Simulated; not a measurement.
C2H4FNO can be A, `N/C=C(\O)F`, or B, `O=CNCF`.

Computed with an electronic-structure code on PBE0-D4/def2-TZVP structures; ΔE is electronic, products minus reactants. CBS: MP2 limit from def2 TZ/QZ plus the TZ coupled-cluster correction, frozen cores. DFT in def2-TZVPP. B3LYP here is the variant with VWN-RPA as its local correlation; programs differ in this. Each species was taken in one conformer, which may not be the lowest.

**Question.** Which isomer does CCSD(T)/CBS put lower? Give the gap. (Estimate.)

**Answer.** The calculation gave: B, by 85.8 kJ/mol.

**Question.** Give E(B) − E(A) in kJ/mol with BLYP-D4, r2SCAN-D4, B2PLYP, LDA (SPW92), MP2/def2-TZVPP, PBE0-D4, B3LYP-D4. (Estimate.)

**Answer.** Computed: BLYP-D4 -93.9, r2SCAN-D4 -90.4, B2PLYP -95.9, LDA (SPW92) -73.8, MP2/def2-TZVPP -95.0, PBE0-D4 -86.9, B3LYP-D4 -92.3. None reverses the order clearly.

**Question.** Does the order hold for the free energy at 298.15 K (harmonic terms from PBE0-D4)? (Best estimate.)

**Answer.** The calculation gave: Yes: G(B) − G(A) = -83.1 kJ/mol, for one conformer each.

Largest T1 diagnostic: 0.014.

Leaving LDA and LC-ωPBE aside and taking each functional with its dispersion term where it has one, the values, not all of them listed here, spread over 9.3 kJ/mol, from B2PLYP to HSE06-D4. LDA lies +13.7 kJ/mol from PBE without D4. In def2-TZVPP, CCSD(T) changes the Hartree–Fock value by +16.4 kJ/mol (the triples alone add +0.1 kJ/mol) and MP2 changes it by +12.0 kJ/mol.

Wall-clock times of runs on species here (9 atoms): BLYP-D4/def2-TZVPP single point (2 runs), 1.7 to 1.9 s each; PBE0-D4/def2-TZVPP single point (2 runs), 1.6 to 2.7 s each; PBE0-D4/def2-TZVP relaxation (2 runs), 17 to 81 s each; PBE0-D4/def2-TZVP vibrational analysis (2 runs), 69 s to 2 min each. They ran on 2 to 4 threads of AMD EPYC 7B13 (where recorded). Some hosts were shared with other jobs. The program was a development build.
